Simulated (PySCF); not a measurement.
Species: C4H6Cl (doublet state).
Geometry (GFN2-xTB, Å), atoms numbered from 1 in this order:
```xyz
11
C4H6Cl angstrom
C      1.9903    0.1252    0.8183
C      0.6456    0.3406    0.7271
C     -0.2176   -0.4410   -0.0216
C     -1.6495   -0.1653   -0.1392
Cl    -1.9683    0.7241   -1.7157
H      2.6218    0.7566    1.4159
H      2.4596   -0.6860    0.2893
H      0.2173    1.1671    1.2811
H      0.1842   -1.2492   -0.6141
H     -2.0218    0.4964    0.6405
H     -2.2562   -1.0659   -0.2133
```

The hyperfine couplings belong to this conformer and change with its torsions.

As a line formula: `C=C[CH]CCl` [radical].

Method used: UKS B3LYP, pcH-1 on C Cl H, non-relativistic, mean-field spin-orbit, GIAO (PySCF 2.14.0). Isolated species at its GFN2-xTB geometry (one conformer only). A GFN2-xTB geometry isn't a minimum of the functional, and hyperfine couplings can be far from their values at a DFT geometry. Stability of the SCF solution: not tested. ⟨S²⟩ is 0.776 where a pure state has 0.75.

Largest spin populations (Mulliken): C3 (+0.64), C1 (+0.64), C2 (-0.25) and Cl5 (+0.08). The positive populations add up to 1.38 and the negative ones to -0.38, together 2S = 1. The angles at C3 add up to 359.8°, so it is planar; its axial dipolar tensor and the negative coupling of its proton fit spin in a p orbital normal to that plane.

Task: Test a(H) = Q·ρ(C) for the protons on planar carbons with a spin population beyond ±0.08.

Result: 
```json
{"H": "H6", "C": "C1", "ρ(C)": "+0.638", "a(H) (G)": "-14.20", "a/ρ (G)": "-22.3"}
{"H": "H7", "C": "C1", "ρ(C)": "+0.638", "a(H) (G)": "-13.47", "a/ρ (G)": "-21.1"}
{"H": "H8", "C": "C2", "ρ(C)": "-0.254", "a(H) (G)": "+4.19", "a/ρ (G)": "-16.5"}
{"H": "H9", "C": "C3", "ρ(C)": "+0.639", "a(H) (G)": "-14.03", "a/ρ (G)": "-22.0"}
```

A least-squares line through the origin gives Q = -21.5 G with Mulliken populations. Where ρ is negative the coupling is positive.

Task: List the C–H protons on four-coordinate carbons next to a three-coordinate spin centre, with their couplings and θ (C–H bond against the normal to the plane of the centre's neighbours, projected along the bond that joins the two).

Result: 
| β H | on | centre | θ (°) | cos²θ | a (G) |
| --- | --- | --- | --- | --- | --- |
| H10 | C4 | C3 | 74 | 0.07 | +1.76 |
| H11 | C4 | C3 | 53 | 0.36 | +9.85 |

Couplings in gauss use g_iso = 2.0023.

The PySCF run behind this (11 atoms in its input) needed 55 s on one thread of Intel Xeon at 2.5 GHz, with a peak memory of 0.67 GiB. The host was shared with other jobs.
